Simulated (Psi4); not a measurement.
**C3H6F2 (SMILES FCCCF): PBE/cc-pVDZ**

What is the energy change on altering one bond length of C3H6F2 at PBE/cc-pVDZ? 

Program for the calculation: Psi4 1.11.

1 further run of the same task is left out (set aside as unsound or not needed).

## 1. The structure to begin with

The species is C3H6F2 (11 atoms), meant as a singlet with charge 0. As SMILES, `FCCCF`. The coordinates come from a PBE0-D4/def2-TZVP relaxation. This is one conformer, not always the lowest.

Bond lengths: F1–C2 1.383 Å, C2–C3 1.509 Å, C3–C4 1.507 Å, C4–F5 1.386 Å, C2–H6 1.096 Å, C2–H7 1.093 Å, C3–H8 1.093 Å, C3–H9 1.095 Å, C4–H10 1.095 Å, C4–H11 1.093 Å. Some angles: F1–C2–C3 109.8°, C2–C3–C4 112.4°, C3–C4–F5 110.3°, F1–C2–H6 107.7°, F1–C2–H7 107.9°, C3–C2–H6 111.1°, C3–C2–H7 111.3°, C2–C3–H8 109.6°, C2–C3–H9 109.3°, C4–C3–H8 109.6°.

## 2. Energy and gradient at PBE/cc-pVDZ

File job.inp:

```
memory 1600 MB

molecule m {
  0 1
  F     -1.964400     1.432700    -0.107100
  C     -0.715300     1.000700     0.300600
  C     -0.375000    -0.298800    -0.387800
  C      0.967500    -0.838200     0.034700
  F      1.975600     0.040200    -0.331200
  H     -0.744500     0.875300     1.388600
  H      0.008000     1.781800     0.054100
  H     -0.388200    -0.154300    -1.471600
  H     -1.138100    -1.046200    -0.147100
  H      1.026200    -0.968100     1.120800
  H      1.173400    -1.798000    -0.445900
  symmetry c1
}

set {
  puream true
  e_convergence 1e-09
  d_convergence 1e-08
  scf_type pk
  dft_radial_points 99
  dft_spherical_points 590
}

result, w = gradient("pbe/cc-pVDZ", return_wfn=True)
oeprop(w, "MAYER_INDICES", "DIPOLE", "QUADRUPOLE")
print_variables()
```

Launch:

```console
$ psi4 -n 1 job.inp job.out
```

job.out:

```text
[...]
  Running in c1 symmetry.
[...]
  Nuclear repulsion =  184.503528916065250
[...]
  Multiplicity = 1
[...]
  Nalpha       = 21
  Nbeta        = 21
[...]
    Number of basis functions: 100
[...]
   @RKS iter   1:  -316.92428675270730   -1.12180e-01   7.81413e-03 ADIIS/DIIS
[...]
   @RKS iter  12:  -317.25453753920630   -2.84217e-12   9.61401e-09 DIIS
[...]
    Orbital Energies [Eh]
    ---------------------
    Doubly Occupied:
       1A    -24.250869     2A    -24.244395     3A     -9.969608
       4A     -9.961798     5A     -9.904958     6A     -1.086900
       7A     -1.080792     8A     -0.726632     9A     -0.620333
      10A     -0.547851    11A     -0.458047    12A     -0.451205
      13A     -0.431885    14A     -0.419221    15A     -0.393613
      16A     -0.369053    17A     -0.339206    18A     -0.296922
      19A     -0.281209    20A     -0.272985    21A     -0.265253
[...]
  @RKS Final Energy:  -317.25453753920630
   => Energetics <=
    Nuclear Repulsion Energy =            184.5035289160652496
    One-Electron Energy =                -802.8353463103228478
    Two-Electron Energy =                 340.2144284345204142
    DFT Exchange-Correlation Energy =     -39.1371485794691765
    Empirical Dispersion Energy =           0.0000000000000000
    VV10 Nonlocal Energy =                  0.0000000000000000
    Total Energy =                       -317.2545375392062965
[...]
  -Total Gradient:
     Atom            X                  Y                   Z
    ------   -----------------  -----------------  -----------------
       1        0.012379492022    -0.004170361104     0.004160165867
       2        0.002535688590     0.002580908637     0.003429748048
       3       -0.003869388028    -0.001080343862    -0.005190451330
       4        0.002612736123    -0.002039719859     0.002949293835
       5       -0.009717088843    -0.009610724427     0.003616675637
       6       -0.001520684564     0.001740108220    -0.012080588018
       7       -0.009890077428    -0.007169092829     0.001936447789
       8        0.000258037868    -0.001352809636     0.010723030357
       9        0.008008364939     0.006912390813    -0.001948209277
      10        0.000558377806     0.002622038747    -0.012021158037
      11       -0.001340451378     0.011564849149     0.004428712147
[...]
 Multipole Moments:
 ------------------------------------------------------------------------------------
     Multipole            Electronic (a.u.)      Nuclear  (a.u.)        Total (a.u.)
 ------------------------------------------------------------------------------------
 L = 1.  Multiply by 2.5417464519 to convert [e a0] to [Debye]
 Dipole X            :          0.0834748           -0.0079578            0.0755170
 Dipole Y            :          3.1965032           -3.7858827           -0.5893795
 Dipole Z            :         -1.0162296            1.2759935            0.2597640
 Magnitude           :                                                    0.6484970
 L = 2.  Multiply by 1.3450342976 to convert [e a0^2] to [Debye ang]
 Quadrupole XX       :       -325.8532771          299.2745380          -26.5787392
 Quadrupole XY       :        127.5123653         -126.4429836            1.0693817
[...]
```

Run time: 55 s. Hardware: 1 thread of Intel Xeon Platinum 8275CL at 3.00GHz (Skylake/Cascade Lake), shared host; peak memory 0.85 GiB.

## 3. The distorted shape, same level

File c3h6f2.in:

```
memory 1600 MB

molecule {
  0 1
  F     -3.80865986     3.07584296    -0.00721497
  C     -1.44820295     2.25948128     0.76322637
  C     -0.70864730    -0.56465017    -0.73283579
  C      1.82831003    -1.58396844     0.06557350
  F      3.73334293     0.07596699    -0.62587729
  H     -1.50338296     2.02250962     2.81924839
  H     -0.08136405     3.73554635     0.29740888
  H     -0.73359168    -0.29158474    -2.78092096
  H     -2.15069730    -1.97703147    -0.27797871
  H      1.93923695    -1.82944386     2.11800504
  H      2.21740463    -3.39772757    -0.84262888
  units bohr
  symmetry c1
}

set puream true
set e_convergence 1e-09
set d_convergence 1e-08
set scf_type pk
set dft_radial_points 99
set dft_spherical_points 590

e, wfn = gradient('pbe/cc-pVDZ', return_wfn=True)
```

Launch:

```console
$ psi4 c3h6f2.in c3h6f2.out -n 1
```

c3h6f2.out, cut to the lines that bear on the results:

```text
[...]
  Running in c1 symmetry.
[...]
  Nuclear repulsion =  178.981983741679386
[...]
  Multiplicity = 1
[...]
  Nalpha       = 21
  Nbeta        = 21
[...]
    Number of basis functions: 100
[...]
   @RKS iter   1:  -316.94430319941506   -3.28701e-01   7.33735e-03 DIIS/ADIIS
[...]
   @RKS iter  12:  -317.23908956139940   -2.38742e-12   6.32035e-09 DIIS
[...]
    Orbital Energies [Eh]
    ---------------------
    Doubly Occupied:
       1A    -24.249661     2A    -24.247485     3A     -9.975669
       4A     -9.967903     5A     -9.915221     6A     -1.083675
       7A     -1.082899     8A     -0.703233     9A     -0.612802
      10A     -0.550174    11A     -0.447162    12A     -0.443165
      13A     -0.425786    14A     -0.417680    15A     -0.393504
      16A     -0.367689    17A     -0.342832    18A     -0.291970
      19A     -0.278833    20A     -0.276090    21A     -0.256787
[...]
  @RKS Final Energy:  -317.23908956139940
   => Energetics <=
    Nuclear Repulsion Energy =            178.9819837416793860
    One-Electron Energy =                -791.8996309888855194
    Two-Electron Energy =                 334.7356915628926117
    DFT Exchange-Correlation Energy =     -39.0571338770859171
    Empirical Dispersion Energy =           0.0000000000000000
    VV10 Nonlocal Energy =                  0.0000000000000000
    Total Energy =                       -317.2390895613993962
[...]
 Multipole Moments:
[...]
  -Total Gradient:
     Atom            X                  Y                   Z
    ------   -----------------  -----------------  -----------------
       1        0.004375634386     0.001738157372     0.003608023704
       2       -0.003726218337     0.049148763013     0.031037921049
       3        0.006415146022    -0.048403468640    -0.031928701101
       4        0.005575831141    -0.008950902006     0.000541990501
       5       -0.009945682853    -0.009209661811     0.003602522831
       6       -0.002087435814     0.007336973540    -0.009906853859
       7       -0.011407482193    -0.002953317547     0.005771286230
       8        0.001470540995    -0.006520403137     0.008887080536
       9        0.009960270183     0.002493940716    -0.004696020481
      10        0.000335409675     0.003097787047    -0.011955024142
      11       -0.000962296951     0.012220517421     0.005031401642
[...]
```

Wall time 55 s (1 thread of Intel Xeon Platinum 8275CL at 3.00GHz (Skylake/Cascade Lake), shared host); peak memory 0.84 GiB.

## 4. Summary of results

Level: PBE/cc-pVDZ.

| quantity | value |
| --- | --- |
| first shape: total energy | -317.25454 Eh |
| first shape: dipole moment | 1.65 D |
| first shape: HOMO energy | -7.22 eV |
| first shape: LUMO energy | 0.94 eV |
| first shape: HOMO–LUMO gap | 8.16 eV |
| first shape: largest force on an atom | 0.727 eV/Å |
| distorted shape: total energy | -317.23909 Eh |
| distorted shape: dipole moment | 1.57 D |
| distorted shape: HOMO energy | -6.99 eV |
| distorted shape: LUMO energy | 0.98 eV |
| distorted shape: HOMO–LUMO gap | 7.97 eV |
| distorted shape: largest force on an atom | 3.000 eV/Å |
| energy change with the C2–C3 bond stretched from 1.509 to 1.736 Å | 0.420 eV |

With the C2–C3 bond stretched from 1.509 to 1.736 Å the energy rises by 0.42 eV (9.7 kcal/mol). The first shape isn't relaxed at this level, so the change isn't measured from a minimum. The largest force (first shape) is 0.73 eV/Å: the shape isn't a stationary point for this species at this level.
